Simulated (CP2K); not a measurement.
**UPBE/TZV2P-MOLOPT-PBE-GTH (core potential) run of CF3 (trifluoromethyl radical)**

Aim: the vertical ionisation energy of CF3 (trifluoromethyl radical) at UPBE/TZV2P-MOLOPT-PBE-GTH (core potential), from 2 runs. 

The calculation is run with CP2K 2026.2.

1 further run of the same task is left out (set aside as unsound or not needed).

**1. The molecule**

The species is CF3 (4 atoms), meant as a doublet with charge 0. As SMILES, `F[C](F)F`. The shape is that of a PBE0-D4/def2-TZVP optimisation.

Bond lengths: F1–C2 1.313 Å, C2–F3 1.313 Å, C2–F4 1.313 Å. Angles: F1–C2–F3 111.4°, F1–C2–F4 111.4°, F3–C2–F4 111.4°.

**2. The energy at UPBE/TZV2P-MOLOPT-PBE-GTH (core potential)**

gas.inp reads:

```
&GLOBAL
    PROJECT_NAME gas
    RUN_TYPE ENERGY
    PRINT_LEVEL MEDIUM
&END GLOBAL
&FORCE_EVAL
    METHOD QS
    &DFT
        BASIS_SET_FILE_NAME BASIS_MOLOPT_UZH
        POTENTIAL_FILE_NAME POTENTIAL_UZH
        CHARGE 0
        MULTIPLICITY 2
        SPIN_POLARIZED T
        # Quickstep
        &QS
            METHOD GPW
            EPS_DEFAULT 1.0E-10
        &END QS
        # plane-wave cutoff in Ry
        &MGRID
            CUTOFF 400
            REL_CUTOFF 50
            NGRIDS 4
        &END MGRID
        # isolated system
        &POISSON
            PERIODIC NONE
            POISSON_SOLVER MULTIPOLE
        &END POISSON
        &SCF
            SCF_GUESS ATOMIC
            EPS_SCF 1.0E-06
            MAX_SCF 40
            &OT ON
                MINIMIZER DIIS
                PRECONDITIONER FULL_ALL
            &END OT
            &OUTER_SCF
                EPS_SCF 1.0E-06
                MAX_SCF 5
            &END OUTER_SCF
        &END SCF
        &XC
            &XC_FUNCTIONAL PBE
            &END XC_FUNCTIONAL
        &END XC
        # extra output
        &PRINT
            &MOMENTS
                PERIODIC F
                REFERENCE COM
                MAX_MOMENT 1
            &END MOMENTS
            &MO_CUBES
                NLUMO 3
                NHOMO -1
                WRITE_CUBE F
            &END MO_CUBES
            &HIRSHFELD OFF
            &END HIRSHFELD
        &END PRINT
    &END DFT
    # structure
    &SUBSYS
        # box in angstrom
        &CELL
            ABC [angstrom] 8.9 9.1 7.6
            PERIODIC NONE
        &END CELL
        &COORD
            SCALED T
            F    0.39402247   0.50083516   0.53632237
            C    0.52750562   0.49156044   0.46367763
            F    0.60597753   0.38327473   0.53130921
            F    0.60026966   0.61672527   0.47430921
        &END COORD
        &KIND F
            BASIS_SET TZV2P-MOLOPT-PBE-GTH-q7
            POTENTIAL GTH-PBE-q7
        &END KIND
        &KIND C
            BASIS_SET TZV2P-MOLOPT-PBE-GTH-q4
            POTENTIAL GTH-PBE-q4
        &END KIND
    &END SUBSYS
&END FORCE_EVAL
```

The run is started by

```bash
$ OMP_NUM_THREADS=1 cp2k.psmp gas.inp > gas.out
```

Output:

```text
CP2K| version string:                                       CP2K version 2026.2
[...]
 GLOBAL| Method name                                                        CP2K
[...]
 GLOBAL| Run type                                                         ENERGY
[...]
 DFT| Spin unrestricted (spin-polarized) Kohn-Sham calculation               UKS
 DFT| Multiplicity                                                             2
[...]
 DFT| Charge                                                                   0
[...]
 FUNCTIONAL| PBE:
 QS| Method:                                                                 GPW
[...]
 QS| Density cutoff [a.u.]:                                                200.0
[...]
 QS| Relative density cutoff [a.u.]:                                        25.0
[...]
                             - Atoms:                                          4
[...]
                             - Spherical basis functions:                    116
[...]
 Number of electrons:                                                         13
[...]
     1 OT DIIS     0.15E+00    1.2     0.05973704       -76.5541870501 -7.66E+01
[...]
    20 OT DIIS     0.15E+00    1.2     0.00000083       -78.3498353244 -7.22E-10
  *** SCF run converged in    20 steps ***
[...]
  Overlap energy of the core charge distribution:               0.00000002076617
  Self energy of the core charge distribution:               -206.39155438347598
  Core Hamiltonian energy:                                     58.54194745984007
  Hartree energy:                                              85.19600911362001
  Exchange-correlation energy:                                -15.69623753514030
  Total energy:                                               -78.34983532439003
[...]
                     Mulliken Population Analysis
 #  Atom  Element  Kind  Atomic population (alpha,beta) Net charge  Spin moment
       1     F        1         3.647789     3.592556    -0.240345     0.055233
       2     C        2         2.056817     1.222348     0.720835     0.834469
       3     F        1         3.647643     3.592521    -0.240164     0.055122
       4     F        1         3.647751     3.592575    -0.240326     0.055176
 # Total charge and spin       13.000000    12.000000    -0.000000     1.000000
[...]
  Dipole moment [Debye]
    X= -0.2479139E-01 Y= -0.3732689E-01 Z= -0.1697506E+00  Total=      0.1755653
[...]
 WARNING : did not converge in ot_eigensolver
 number of iterations          299  exceeded maximum
 current gradient / target gradient   1.5005992985180658E-004  /    1.0000000000000001E-005
[...]
 WARNING : did not converge in ot_eigensolver
 number of iterations          299  exceeded maximum
 current gradient / target gradient   5.4590316136197341E-004  /    1.0000000000000001E-005
[...]
 HOMO - LUMO gap [eV] :    6.952210
 ENERGY| Total FORCE_EVAL ( QS ) energy [hartree]            -78.349835324390028
[...]
```

Run time: 29 s. Hardware: 1 thread of Arm Neoverse V1, shared host; peak memory 0.7 GiB.

**3. The singlet cation**

molecule.inp reads:

```
&GLOBAL
 PROJECT molecule
 RUN_TYPE ENERGY
 PRINT_LEVEL MEDIUM
&END
&FORCE_EVAL
 METHOD QUICKSTEP
 &DFT
  BASIS_SET_FILE_NAME BASIS_MOLOPT_UZH
  POTENTIAL_FILE_NAME POTENTIAL_UZH
  CHARGE 1
  MULTIPLICITY 1
  &QS
   METHOD GPW
   EPS_DEFAULT 1.0E-10
  &END
  # plane-wave cutoff in Ry
  &MGRID
   CUTOFF 400
   REL_CUTOFF 50
   NGRIDS 4
  &END
  # isolated system
  &POISSON
   PERIODIC NONE
   POISSON_SOLVER MULTIPOLE
  &END
  &SCF
   SCF_GUESS ATOMIC
   EPS_SCF 1.0E-06
   MAX_SCF 30
   &OT ON
    MINIMIZER DIIS
    PRECONDITIONER FULL_SINGLE_INVERSE
   &END
   &OUTER_SCF
    EPS_SCF 1.0E-06
    MAX_SCF 10
   &END
  &END
  # functional
  &XC
   &XC_FUNCTIONAL PBE
   &END
  &END
  # extra output
  &PRINT
   &MOMENTS
    PERIODIC F
    REFERENCE COM
    MAX_MOMENT 1
   &END
   &MO_CUBES
    NLUMO 1
    NHOMO -1
    WRITE_CUBE F
   &END
   &HIRSHFELD OFF
   &END
  &END
 &END
 # atoms, cell and kinds
 &SUBSYS
  &CELL
   ABC [angstrom] 8.9 9.1 7.6
   PERIODIC NONE
  &END
  &COORD
   F     -1.227500     0.024900     0.265400
   C     -0.039500    -0.059500    -0.286700
   F      0.658900    -1.044900     0.227300
   F      0.608100     1.079500    -0.205900
  &END
  &TOPOLOGY
   &CENTER_COORDINATES
   &END
  &END
  &KIND F
   BASIS_SET TZV2P-MOLOPT-PBE-GTH-q7
   POTENTIAL GTH-PBE-q7
  &END
  &KIND C
   BASIS_SET TZV2P-MOLOPT-PBE-GTH-q4
   POTENTIAL GTH-PBE-q4
  &END
 &END
&END
```

The run is started by

```bash
$ OMP_NUM_THREADS=1 cp2k.psmp -i molecule.inp -o molecule.out
```

Output:

```text
CP2K| version string:                                       CP2K version 2026.2
[...]
 GLOBAL| Method name                                                        CP2K
[...]
 GLOBAL| Run type                                                         ENERGY
[...]
 DFT| Spin restricted Kohn-Sham (RKS) calculation                            RKS
 DFT| Multiplicity                                                             1
[...]
 DFT| Charge                                                                   1
[...]
 FUNCTIONAL| PBE:
 QS| Method:                                                                 GPW
[...]
 QS| Density cutoff [a.u.]:                                                200.0
[...]
 QS| Relative density cutoff [a.u.]:                                        25.0
[...]
                             - Atoms:                                          4
[...]
                             - Spherical basis functions:                    116
[...]
 Number of electrons:                                                         24
[...]
     1 OT DIIS     0.80E-01    0.7     0.14003377       -76.1293797850 -7.61E+01
[...]
     4 OT DIIS     0.80E-01    0.7     0.00000037       -77.9586737618 -1.43E-10
  *** SCF run converged in     4 steps ***
[...]
  Overlap energy of the core charge distribution:               0.00000002076616
  Self energy of the core charge distribution:               -206.39155438347598
  Core Hamiltonian energy:                                     57.53611727951177
  Hartree energy:                                              86.11326856113344
  Exchange-correlation energy:                                -15.21650523970064
  Total energy:                                               -77.95867376176527
[...]
                     Mulliken Population Analysis
 #  Atom  Element  Kind  Atomic population                           Net charge
       1     F        1          7.037581                             -0.037581
       2     C        2          2.887265                              1.112735
       3     F        1          7.037812                             -0.037812
       4     F        1          7.037342                             -0.037342
 # Total charge                             24.000000                  1.000000
[...]
  Dipole moment [Debye]
    X= -0.1715216E+00 Y= -0.2547564E+00 Z= -0.1233737E+01  Total=      1.2713880
[...]
 HOMO - LUMO gap [eV] :    4.051740
 ENERGY| Total FORCE_EVAL ( QS ) energy [hartree]            -77.958673761765269
[...]
```

It took 26 s on 1 thread of Arm Neoverse V1, shared host; peak memory 0.56 GiB.

**4. What came out**

Level: UPBE/TZV2P-MOLOPT-PBE-GTH (core potential).

| quantity | value |
| --- | --- |
| doublet CF3: total energy | -78.34984 Eh |
| doublet CF3: dipole moment | 0.18 D |
| doublet CF3: HOMO energy (highest over α and β) | -6.09 eV |
| doublet CF3: LUMO energy (lowest over α and β) | -3.30 eV |
| doublet CF3: ⟨S²⟩ | 0.752 |
| singlet cation: total energy | -77.95867 Eh |
| singlet cation: HOMO energy | -19.07 eV |
| singlet cation: LUMO energy | -15.02 eV |
| singlet cation: HOMO–LUMO gap | 4.05 eV |
| vertical ionisation energy (to the singlet cation) | 10.644 eV |

**Reading.** Removing an electron at fixed nuclei costs 10.64 eV (245 kcal/mol). 
